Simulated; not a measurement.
## Nudged elastic band run: C2H5ClNOP

The input (input.yaml):

```yaml
crystal:
  periodic: [false, false, false]
  atoms:
    - { symbol: O, position_ang: [1.241685, -2.860437, -0.252227] }
    - { symbol: P, position_ang: [0.188575, -2.03563, 0.734953] }
    - { symbol: "N", position_ang: [0.257394, -0.458507, -0.046939] }
    - { symbol: C, position_ang: [-0.600492, 0.458792, 0.194879] }
    - { symbol: C, position_ang: [-0.509495, 1.787837, -0.498137] }
    - { symbol: Cl, position_ang: [-2.111792, 2.228206, -1.210438] }
    - { symbol: H, position_ang: [1.972833, -2.27405, -0.538292] }
    - { symbol: H, position_ang: [1.078304, -1.601082, 1.808551] }
    - { symbol: H, position_ang: [-1.452159, 0.358895, 0.91389] }
    - { symbol: H, position_ang: [-0.246042, 2.592979, 0.218956] }
    - { symbol: H, position_ang: [0.246489, 1.745798, -1.304495] }
basis:
  gaussian: { orbitals: def2-SVP }
hamiltonian:
  xc: pbe
  dispersion: d4
neb:
  order_check: false
  images: 5
  f_tol: 0.05
  max_iterations: 60
  final_atoms:
    - { symbol: O, position_ang: [1.64452654, -2.58469436, 0.088605] }
    - { symbol: P, position_ang: [0.25631962, -2.15642032, 0.96907707] }
    - { symbol: "N", position_ang: [0.15607599, -0.5537075, 0.33457831] }
    - { symbol: C, position_ang: [-0.60136073, 0.52335111, 0.58661398] }
    - { symbol: C, position_ang: [-0.47475541, 1.7376542, -0.20985295] }
    - { symbol: Cl, position_ang: [-1.47202037, 1.67701723, -1.8316579] }
    - { symbol: H, position_ang: [1.40269004, -3.2398281, -0.59426701] }
    - { symbol: H, position_ang: [0.88674184, -0.4225318, -0.38683389] }
    - { symbol: H, position_ang: [-1.42138365, 0.40361369, 1.31083411] }
    - { symbol: H, position_ang: [-0.87135641, 2.6279449, 0.3083776] }
    - { symbol: H, position_ang: [0.55982254, 1.93040194, -0.55477333] }
  initial_path:
    images:
      - { positions_ang: [[1.241685, -2.860437, -0.252227], [0.188575, -2.03563, 0.734953], [0.257394, -0.458507, -0.046939], [-0.600492, 0.458792, 0.194879], [-0.509495, 1.787837, -0.498137], [-2.111792, 2.228206, -1.210438], [1.972833, -2.27405, -0.538292], [1.078304, -1.601082, 1.808551], [-1.452159, 0.358895, 0.91389], [-0.246042, 2.592979, 0.218956], [0.246489, 1.745798, -1.304495]] }
      - { positions_ang: [[1.23966339, -2.8557396, -0.15317071], [0.16029804, -2.02697997, 0.79763333], [0.27709827, -0.4772321, -0.00888422], [-0.56201182, 0.4387485, 0.21757588], [-0.48899213, 1.76467864, -0.47526974], [-2.03460764, 2.13693962, -1.2865438], [1.8336791, -2.2337973, -0.5662256], [1.09059419, -1.45470698, 1.50410526], [-1.44750722, 0.32426257, 0.92866781], [-0.31257269, 2.56649295, 0.26908714], [0.30965851, 1.76013468, -1.20627437]] }
      - { positions_ang: [[1.23764179, -2.85104219, -0.05411442], [0.13202109, -2.01832995, 0.86031367], [0.29680253, -0.4959572, 0.02917056], [-0.52353164, 0.41870499, 0.24027276], [-0.46848927, 1.74152028, -0.45240248], [-1.95742329, 2.04567323, -1.36264959], [1.6945252, -2.19354461, -0.5941592], [1.10288437, -1.30833195, 1.19965953], [-1.44285544, 0.28963014, 0.94344563], [-0.37910338, 2.5400069, 0.31921829], [0.37282802, 1.77447136, -1.10805374]] }
      - { positions_ang: [[1.23562018, -2.84634479, 0.04494187], [0.10374413, -2.00967992, 0.922994], [0.3165068, -0.5146823, 0.06722534], [-0.48505145, 0.39866149, 0.26296964], [-0.4479864, 1.71836191, -0.42953523], [-1.88023893, 1.95440685, -1.43875539], [1.55537131, -2.15329191, -0.62209281], [1.11517456, -1.16195693, 0.89521379], [-1.43820365, 0.2549977, 0.95822344], [-0.44563407, 2.51352085, 0.36934943], [0.43599753, 1.78880804, -1.00983311]] }
      - { positions_ang: [[1.3719223, -2.75912798, 0.05949625], [0.15460263, -2.05859339, 0.93835503], [0.26302986, -0.5276907, 0.156343], [-0.52382121, 0.4402247, 0.37085109], [-0.4569094, 1.72479268, -0.3563078], [-1.74416608, 1.86194365, -1.56972289], [1.50447755, -2.51547064, -0.61281754], [1.03903032, -0.91548188, 0.46786457], [-1.43259699, 0.30453636, 1.07576033], [-0.58754152, 2.5516622, 0.34902549], [0.47727253, 1.83600601, -0.85814651]] }
      - { positions_ang: [[1.50822442, -2.67191117, 0.07405063], [0.20546112, -2.10750685, 0.95371605], [0.20955293, -0.5406991, 0.24546066], [-0.56259097, 0.48178791, 0.47873253], [-0.46583241, 1.73122344, -0.28308037], [-1.60809322, 1.76948044, -1.70069039], [1.4535838, -2.87764937, -0.60354227], [0.96288608, -0.66900684, 0.04051534], [-1.42699032, 0.35407503, 1.19329722], [-0.72944896, 2.58980355, 0.32870154], [0.51854754, 1.88320397, -0.70645992]] }
      - { positions_ang: [[1.64452654, -2.58469436, 0.088605], [0.25631962, -2.15642032, 0.96907707], [0.15607599, -0.5537075, 0.33457831], [-0.60136073, 0.52335111, 0.58661398], [-0.47475541, 1.7376542, -0.20985295], [-1.47202037, 1.67701723, -1.8316579], [1.40269004, -3.2398281, -0.59426701], [0.88674184, -0.4225318, -0.38683389], [-1.42138365, 0.40361369, 1.31083411], [-0.87135641, 2.6279449, 0.3083776], [0.55982254, 1.93040194, -0.55477333]] }
```

Launched with:

```bash
$ dft run input.yaml --threads 2 --pin off --max-ram 3072MiB --backend cpu --events-out ev --progress --plain --runs-dir out
```

Output, in part (warnings, iteration lines, the closing report on the highest movable image, with atoms numbered from 0):

```
NEB end point (image 0): max|allowed force component| = 1.763e-2 eV/Å (the criterion of neb.relax_end_points is 1.000e-2)
NEB end point (image 6): max|allowed force component| = 1.908e-2 eV/Å (the criterion of neb.relax_end_points is 1.000e-2)
NEB iter   1: max|band force component| = 3.417e1 eV/Å  barrier→ = 6.6454 eV  barrier← = 6.3154 eV  Δτ_max = 0.1979 Å  (223 SCF iters)
NEB iter   2: max|band force component| = 3.432e0 eV/Å  barrier→ = 2.3016 eV  barrier← = 1.9715 eV  Δτ_max = 0.1976 Å  (191 SCF iters)
NEB iter   3: max|band force component| = 1.672e0 eV/Å  barrier→ = 1.7159 eV  barrier← = 1.3858 eV  Δτ_max = 0.1872 Å  (182 SCF iters)
NEB iter   4: max|band force component| = 9.228e-1 eV/Å  barrier→ = 1.3234 eV  barrier← = 0.9933 eV  Δτ_max = 0.0678 Å  (168 SCF iters)
NEB iter   5: max|band force component| = 5.672e-1 eV/Å  barrier→ = 1.2308 eV  barrier← = 0.9008 eV  Δτ_max = 0.0255 Å  (160 SCF iters)
NEB iter   6: max|band force component| = 1.202e0 eV/Å  barrier→ = 1.2218 eV  barrier← = 0.8917 eV  CI = image 4  Δτ_max = 0.1917 Å  (166 SCF iters)
NEB iter   7: max|band force component| = 1.777e0 eV/Å  barrier→ = 1.7432 eV  barrier← = 1.4132 eV  CI = image 4  Δτ_max = 0.1961 Å  (166 SCF iters)
NEB iter   8: max|band force component| = 8.635e-1 eV/Å  barrier→ = 1.9230 eV  barrier← = 1.5929 eV  CI = image 4  Δτ_max = 0.1054 Å  (166 SCF iters)
NEB iter   9: max|band force component| = 2.634e-1 eV/Å  barrier→ = 1.8822 eV  barrier← = 1.5521 eV  CI = image 4  Δτ_max = 0.0323 Å  (163 SCF iters)
NEB iter  10: max|band force component| = 1.311e-1 eV/Å  barrier→ = 1.8755 eV  barrier← = 1.5455 eV  CI = image 4  Δτ_max = 0.0294 Å  (167 SCF iters)
NEB iter  11: max|band force component| = 4.991e-2 eV/Å  barrier→ = 1.8753 eV  barrier← = 1.5452 eV  CI = image 4  Δτ_max = 0.0000 Å  (318 SCF iters)
Total energy: -27474.64521954 eV, -1009.6745888347 hartree
Atom 0 at     1.344664    -2.905591    -0.053921 Å, force     0.007576    -0.012741    -0.001164 eV/Å
Atom 1 at     0.361565    -2.120423     1.045921 Å, force    -0.004305    -0.030698     0.019157 eV/Å
Atom 2 at     0.226425    -0.569718     0.218291 Å, force    -0.020794     0.001538    -0.010605 eV/Å
Atom 3 at    -0.619984     0.438165     0.404569 Å, force    -0.013898     0.014457     0.033457 eV/Å
Atom 4 at    -0.455357     1.692214    -0.356276 Å, force    -0.003811     0.007800    -0.026187 eV/Å
Atom 5 at    -1.723836     1.831444    -1.707996 Å, force     0.008730     0.001419     0.010289 eV/Å
Atom 6 at     1.304472    -2.460675    -0.926708 Å, force    -0.004590     0.016297     0.002493 eV/Å
Atom 7 at     1.204833    -0.645759     0.911664 Å, force     0.017562     0.014730    -0.008368 eV/Å
Atom 8 at    -1.492440     0.347056     1.083939 Å, force     0.011388    -0.010911    -0.023021 eV/Å
Atom 9 at    -0.615514     2.600197     0.256227 Å, force    -0.000482     0.001594     0.003848 eV/Å
Atom 10 at     0.530472     1.735891    -0.855010 Å, force     0.002623    -0.003485     0.000099 eV/Å
Dipole moment:     0.253432     0.072325     0.238537 e Å
```

The forces met the threshold. Neighbouring images differ by up to 1.4 eV, so the band resolves the path poorly. A vibrational analysis at the climbing image gives one clearly imaginary mode, 1170i cm⁻¹: a first-order saddle point. The orbitals stay closed-shell, which can raise the energy where a bond breaks towards radicals; this wasn't checked here.

Final band (atoms are numbered from 1 in the order of the input):

| image | path coordinate (Å) | energy (kcal/mol) | P2–H8 (Å) | N3–H8 (Å) |
| --- | --- | --- | --- | --- |
| 0 | 0.00 | 0.0 | 1.46 | 2.33 |
| 1 | 0.63 | 0.3 | 1.46 | 2.31 |
| 2 | 1.26 | 2.5 | 1.46 | 2.22 |
| 3 | 1.89 | 13.3 | 1.46 | 1.88 |
| 4 | 2.52 | 43.2 | 1.70 | 1.20 |
| 5 | 3.53 | 12.0 | 2.25 | 1.03 |
| 6 | 4.55 | 7.6 | 2.29 | 1.04 |

Run time: 95 s on 2 threads of Intel(R) Xeon(R) Platinum 8488C (Sapphire Rapids), on a shared host, peak memory 0.18 GiB.
